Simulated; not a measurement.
Two structures of CH3FOS2, singlet, reached by relaxing down either side of one saddle point (PBE0-D4/def2-TZVP). Energies are electronic, without zero-point energy. Computed with an electronic-structure code (basis: def2-TZVPP and def2-QZVPP); correlated methods freeze the cores. Extrapolation: Hartree–Fock as exp(−7.88 √X), correlation as X^−2.97. First:

```xyz
8
angstrom
H -0.9315 -0.6579 0.4951
O -0.1468 -0.2017 0.8870
C 0.5566 0.3648 -0.0618
S 1.9659 1.2015 0.4987
S 0.2168 0.3426 -1.6780
H -1.4287 -0.7616 -1.2838
F -2.0140 -1.2129 -0.6605
H 1.7817 0.9252 1.8033
```

Second:

| atom | x (Å) | y (Å) | z (Å) |
| --- | --- | --- | --- |
| H1 | -1.4700 | -0.9861 | 0.3514 |
| O2 | -0.1432 | -0.1994 | 0.8840 |
| C3 | 0.5405 | 0.3416 | 0.0438 |
| S4 | 2.0075 | 1.2363 | 0.4331 |
| S5 | 0.2214 | 0.3463 | -1.6842 |
| H6 | -0.9050 | -0.3908 | -1.5703 |
| F7 | -2.1440 | -1.3507 | -0.2091 |
| H8 | 1.8929 | 1.0029 | 1.7513 |

(1) Which bonds change from the first to the second?

(2) Give the saddle point's structure and its height above each. (Judge from chemistry; the value comes from the calculation.)

The T1 diagnostic stays at or below 0.017.

## Answers

(1) CH₂OS₂ ([OH][C]([S])[SH]) + HF → CH₂OS₂ ([O][C]([SH])[SH]) + HF; bonds formed: H1–F7, S5–H6; bonds broken: H1–O2, H6–F7.

(2) By the calculation: 0.486 eV above the first and 0.608 eV above the second (CCSD(T) at an estimated basis limit (MP2 extrapolated from triple and quadruple zeta, plus CCSD(T) − MP2 in triple zeta)).
H1  (-1.106, -0.754, 0.362)
O2  (-0.206, -0.238, 0.879)
C3  (0.489, 0.316, -0.016)
S4  (1.923, 1.180, 0.442)
S5  (0.111, 0.274, -1.676)
H6  (-1.124, -0.566, -1.286)
F7  (-1.868, -1.143, -0.462)
H8  (1.781, 0.930, 1.756)
(Å)

Labels in which every atom is bracketed show which atoms are joined, not bond orders.

For scale, one of the runs: CCSD(T)/def2-TZVPP, 219 basis functions (an equivalent command: `dft run in.yaml --threads 4`). Time: 110 s of wall clock on 4 CPU threads; the host was shared. Peak host memory: 3.4 GiB.
